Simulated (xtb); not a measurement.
# C4H7S− (SMILES C/C=C/C[S-]) at GFN1-xTB

Aim: the vertical singlet–triplet gap of C4H7S− at GFN1-xTB, from 2 runs. 

The results are computed with xtb 6.7.1.

3 further runs of the same task are left out: 3 set aside as unsound or not needed.

### Step 1. Starting point

C4H7S−: 12 atoms, total charge -1, spin state singlet. As SMILES, `C/C=C/C[S-]`. The shape is that of a GFN2-xTB optimisation. This is one conformer, not always the lowest.

Bond lengths: C1–C2 1.499 Å, C2–C3 1.330 Å, C3–C4 1.477 Å, C4–S5 1.822 Å, C1–H6 1.089 Å, C1–H7 1.095 Å, C1–H8 1.093 Å, C2–H9 1.084 Å, C3–H10 1.085 Å, C4–H11 1.097 Å, C4–H12 1.099 Å. Some angles: C1–C2–C3 124.7°, C2–C3–C4 125.4°, C3–C4–S5 105.6°, C1–C2–H9 115.4°, C3–C2–H9 119.9°, C2–C1–H6 110.5°, C2–C1–H7 111.0°, C2–C1–H8 110.9°, C2–C3–H10 119.5°, C4–C3–H10 114.8°.

### Step 2. Energy and forces at GFN1-xTB

Contents of detailed.inp:

```
$chrg -1
$spin 0
$end
```

Contents of in.coord:

```
$coord angs
    -1.2360500     0.9484600     1.1940300  C
    -0.1183800     0.6459300     0.2427400  C
     0.2981500    -0.5780900    -0.0705900  C
     1.2913800    -0.9027200    -1.1151000  C
     0.3370200    -1.6191300    -2.4919600  S
    -1.6348200     0.0284900     1.6193600  H
    -0.8920300     1.5897900     2.0120700  H
    -2.0497000     1.4723500     0.6852000  H
     0.3445100     1.5095900    -0.2212700  H
    -0.1874600    -1.4383000     0.3773700  H
     1.8250400    -0.0096100    -1.4627200  H
     2.0223300    -1.6467500    -0.7691400  H
$end
```

Command:

```bash
$ xtb in.coord -I detailed.inp --json --gfn1 --grad | tee in.out
```

Standard output:

```text
* xtb version 6.7.1
[...]
[WARNING] Please study the warnings concerning your input carefully
-1- prog_main_parseArguments: The use of '--gfn1' is discouraged, please use '--gfn 1' next time
########################################################################
[...]
          :  # basis functions                  40          :
[...]
          :  # electrons                        30          :
[...]
          :  Hamiltonian                  GFN1-xTB          :
[...]
          :  net charge                         -1          :
          :  unpaired electrons                  0          :
[...]
   *** convergence criteria satisfied after 9 iterations ***
[...]
         ::                     SUMMARY                     ::
         :::::::::::::::::::::::::::::::::::::::::::::::::::::
         :: total energy             -16.072877825216 Eh    ::
         :: gradient norm              0.022262505262 Eh/a0 ::
         :: HOMO-LUMO gap              1.697040305699 eV    ::
         ::.................................................::
         :: SCC energy               -16.270552927586 Eh    ::
         :: -> electrostatic           0.146804326120 Eh    ::
         :: repulsion energy           0.201842352688 Eh    ::
         :: dispersion energy         -0.004167250318 Eh    ::
         :: halogen bond corr.         0.000000000000 Eh    ::
         :: add. restraining           0.000000000000 Eh    ::
         :: total charge              -1.000000000000 e     ::
         :::::::::::::::::::::::::::::::::::::::::::::::::::::
[...]
        15        2.0000           -0.1023163              -2.7842 (HOMO)
        16                         -0.0399512              -1.0871 (LUMO)
[...]
     #   Z sym  total        # sym  WBO       # sym  WBO       # sym  WBO
 ---------------------------------------------------------------------------
     1   6 C    3.992 --     2 C    1.017     6 H    0.987     7 H    0.982
                             8 H    0.980
     2   6 C    3.955 --     3 C    1.800     1 C    1.017     9 H    0.972
                             5 S    0.120
     3   6 C    3.984 --     2 C    1.800     4 C    1.057    10 H    0.970
                             5 S    0.110
     4   6 C    3.987 --     3 C    1.057    11 H    0.984    12 H    0.978
                             5 S    0.925
     5  16 S    1.256 --     4 C    0.925     2 C    0.120     3 C    0.110
     6   1 H    1.011 --     1 C    0.987
     7   1 H    1.014 --     1 C    0.982
     8   1 H    1.015 --     1 C    0.980
     9   1 H    1.006 --     2 C    0.972
[...]
          | TOTAL ENERGY              -16.072877825216 Eh   |
          | GRADIENT NORM               0.022262505262 Eh/α |
          | HOMO-LUMO GAP               1.697040305699 eV   |
           -------------------------------------------------
[...]
```

Standard error:

```text
normal termination of xtb
```

Wall time 0.047 s (1 thread of Intel Xeon Platinum 8488C (Sapphire Rapids), shared host).

### Step 3. The triplet

in.coord is that of step 2.

Command:

```bash
$ xtb in.coord --grad --chrg -1 -u 2 --gfn 1 -P 1 | tee run.log
```

Standard output:

```text
* xtb version 6.7.1
[...]
          :  # basis functions                  40          :
[...]
          :  # electrons                        30          :
[...]
          :  Hamiltonian                  GFN1-xTB          :
[...]
          :  net charge                         -1          :
          :  unpaired electrons                  2          :
[...]
   *** convergence criteria satisfied after 15 iterations ***
[...]
         ::                     SUMMARY                     ::
         :::::::::::::::::::::::::::::::::::::::::::::::::::::
         :: total energy             -15.950676168398 Eh    ::
         :: gradient norm              0.178083300205 Eh/a0 ::
         :: HOMO-LUMO gap              1.240480700864 eV    ::
         ::.................................................::
         :: SCC energy               -16.148351270768 Eh    ::
         :: -> electrostatic           0.114700770160 Eh    ::
         :: repulsion energy           0.201842352688 Eh    ::
         :: dispersion energy         -0.004167250318 Eh    ::
         :: halogen bond corr.         0.000000000000 Eh    ::
         :: add. restraining           0.000000000000 Eh    ::
         :: total charge              -0.999999999082 e     ::
         :::::::::::::::::::::::::::::::::::::::::::::::::::::
[...]
        16        1.0000           -0.0007746              -0.0211 (HOMO)
        17                          0.0448122               1.2194 (LUMO)
[...]
     #   Z sym  total        # sym  WBO       # sym  WBO       # sym  WBO
 ---------------------------------------------------------------------------
     1   6 C    3.985 --     2 C    1.017     6 H    0.987     7 H    0.980
                             8 H    0.975
     2   6 C    3.603 --     3 C    1.365     1 C    1.017     9 H    0.970
                             5 S    0.143
     3   6 C    3.680 --     2 C    1.365     4 C    1.074    10 H    0.971
                             5 S    0.214
     4   6 C    3.984 --     3 C    1.074    12 H    0.980    11 H    0.978
                             5 S    0.898
     5  16 S    1.315 --     4 C    0.898     3 C    0.214     2 C    0.143
     6   1 H    1.014 --     1 C    0.987
     7   1 H    1.032 --     1 C    0.980
     8   1 H    1.023 --     1 C    0.975
     9   1 H    1.002 --     2 C    0.970
[...]
          | TOTAL ENERGY              -15.950676168398 Eh   |
          | GRADIENT NORM               0.178083300205 Eh/α |
          | HOMO-LUMO GAP               1.240480700864 eV   |
           -------------------------------------------------
[...]
```

Standard error:

```text
normal termination of xtb
```

Run time: 0.051 s. Hardware: 1 thread of Intel Xeon Platinum 8488C (Sapphire Rapids), shared host.

### Step 4. What came out

Level: GFN1-xTB.

| quantity | value |
| --- | --- |
| singlet: total energy | -16.07288 Eh |
| singlet: HOMO energy | -2.78 eV |
| singlet: LUMO energy | -1.09 eV |
| singlet: HOMO–LUMO gap | 1.70 eV |
| singlet: dispersion energy | -10.94 kJ/mol |
| singlet: largest force on an atom | 0.705 eV/Å |
| triplet: total energy | -15.95068 Eh |
| triplet: HOMO energy (partly filled) | -0.02 eV |
| triplet: LUMO energy | 1.22 eV |
| triplet: dispersion energy | -10.94 kJ/mol |
| triplet: largest force on an atom | 6.364 eV/Å |
| vertical energy of the triplet above the singlet | 3.325 eV |

What this shows: The method runs without spin polarisation, so open shells lack the exchange term that lowers high spin: such gaps come out too high and can have the wrong sign. The largest force (singlet) is 0.71 eV/Å: the shape isn't a stationary point for this species at this level. At this shape the triplet lies 3.33 eV (321 kJ/mol) above the singlet. Mulliken charges (singlet) run from -0.68 on S5 to +0.04 on C4.
